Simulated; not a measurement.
# Molecular dynamics of CLiO, charge +1

input.yaml

```yaml
crystal:
  periodic: [false, false, false]
  atoms:
    - { symbol: Li, position_ang: [-1.252917, 1.199407, -0.551444] }
    - { symbol: C, position_ang: [0.237021, -0.227073, 0.104306] }
    - { symbol: O, position_ang: [1.015896, -0.972334, 0.447138] }
total_charge: 1
basis:
  gaussian: { orbitals: def2-SVP }
hamiltonian:
  xc: pbe
md:
  timestep: 1.0
  n_steps: 400
  ensemble: nvt_langevin
  temperature: 700.0
  initial_velocities: maxwell_boltzmann
  seed: 987272
  friction: 0.01
scf:
  lower_state_search: "off"
```

Command:

```bash
$ dft run input.yaml --threads 1 --pin off --max-ram 2048MiB --backend cpu --events-out ev --progress --plain --runs-dir out
```

It starts from a relaxed structure.

Output, in part (step lines, the closing report, with atoms numbered from 0):

```
md step     0: t =     0.00 fs  T =   466.7 K  F+E_penalty+E_count = -3275.76758823 eV  E_kin = 0.180964 eV  (14 SCF iters)
md step     1: t =     1.00 fs  T =   448.5 K  F+E_penalty+E_count = -3275.76022379 eV  E_kin = 0.173912 eV  (19 SCF iters)
md step     2: t =     2.00 fs  T =   382.6 K  F+E_penalty+E_count = -3275.74479020 eV  E_kin = 0.148368 eV  (19 SCF iters)
md step     3: t =     3.00 fs  T =   347.9 K  F+E_penalty+E_count = -3275.72686317 eV  E_kin = 0.134906 eV  (19 SCF iters)
md step     4: t =     4.00 fs  T =   265.4 K  F+E_penalty+E_count = -3275.71945033 eV  E_kin = 0.102925 eV  (19 SCF iters)
md step     5: t =     5.00 fs  T =   315.0 K  F+E_penalty+E_count = -3275.72839275 eV  E_kin = 0.122158 eV  (19 SCF iters)
md step     6: t =     6.00 fs  T =   294.8 K  F+E_penalty+E_count = -3275.74378897 eV  E_kin = 0.114325 eV  (19 SCF iters)
md step     7: t =     7.00 fs  T =   347.4 K  F+E_penalty+E_count = -3275.75448891 eV  E_kin = 0.134712 eV  (19 SCF iters)
[... lines left out ...]
md step   397: t =   397.00 fs  T =   850.4 K  F+E_penalty+E_count = -3275.54820090 eV  E_kin = 0.329786 eV  (19 SCF iters)
md step   398: t =   398.00 fs  T =   800.3 K  F+E_penalty+E_count = -3275.53432537 eV  E_kin = 0.310351 eV  (19 SCF iters)
md step   399: t =   399.00 fs  T =   957.1 K  F+E_penalty+E_count = -3275.56553501 eV  E_kin = 0.371150 eV  (19 SCF iters)
md step   400: t =   400.00 fs  T =  1052.1 K  F+E_penalty+E_count = -3275.62481850 eV  E_kin = 0.407976 eV  (19 SCF iters)
Total energy: -3275.62485298 eV, -120.3769930487 hartree
Atom 0 at    -1.222613    -0.510209     1.277901 Å, force     0.380750    -0.030431    -0.081907 eV/Å
Atom 1 at     1.075160    -0.879053     0.673105 Å, force     3.354144    -1.025327    -1.173349 eV/Å
Atom 2 at     2.153024    -1.164858     0.322111 Å, force    -3.734894     1.055758     1.255256 eV/Å
Dipole moment:    -2.055409     0.373033     0.566714 e Å
```

The steps, from the saved trajectory:

| time (fs) | T (K) | potential energy less start (eV) |
| --- | --- | --- |
| 0.0 | 467 | 0.000 |
| 13.0 | 163 | 0.051 |
| 26.0 | 232 | 0.065 |
| 39.0 | 446 | 0.031 |
| 52.0 | 340 | 0.027 |
| 65.0 | 414 | 0.046 |
| 78.0 | 150 | 0.083 |
| 91.0 | 138 | 0.100 |
| 104.0 | 198 | 0.096 |
| 117.0 | 493 | 0.059 |
| 130.0 | 592 | 0.090 |
| 143.0 | 414 | 0.210 |
| 156.0 | 304 | 0.261 |
| 169.0 | 430 | 0.237 |
| 182.0 | 433 | 0.186 |
| 195.0 | 434 | 0.186 |
| 208.0 | 878 | 0.106 |
| 221.0 | 1170 | 0.033 |
| 234.0 | 411 | 0.245 |
| 247.0 | 311 | 0.240 |
| 260.0 | 810 | 0.114 |
| 273.0 | 955 | 0.124 |
| 286.0 | 655 | 0.211 |
| 299.0 | 609 | 0.166 |
| 312.0 | 1382 | 0.080 |
| 325.0 | 506 | 0.301 |
| 338.0 | 302 | 0.316 |
| 351.0 | 753 | 0.151 |
| 364.0 | 1236 | 0.107 |
| 377.0 | 1211 | 0.193 |
| 390.0 | 1049 | 0.255 |

The run went to its last step. The mean temperature of the second half is 18 % above the set value. A run of 0.4 ps of so small a system gives no equilibrium averages. Limits of this set-up: the dipole of an ion depends on the origin.

The same pairs are bonded in the first frame and the last. Pairs count as bonded within 1.25 times the sum of covalent radii (0.12 Å more for H–H).

Last frame:

```xyz
3
Properties=species:S:1:pos:R:3
Li -1.223 -0.510 1.278
C 1.075 -0.879 0.673
O 2.153 -1.165 0.322
```

Run time: 9.2 min on 1 CPU thread of a shared host.
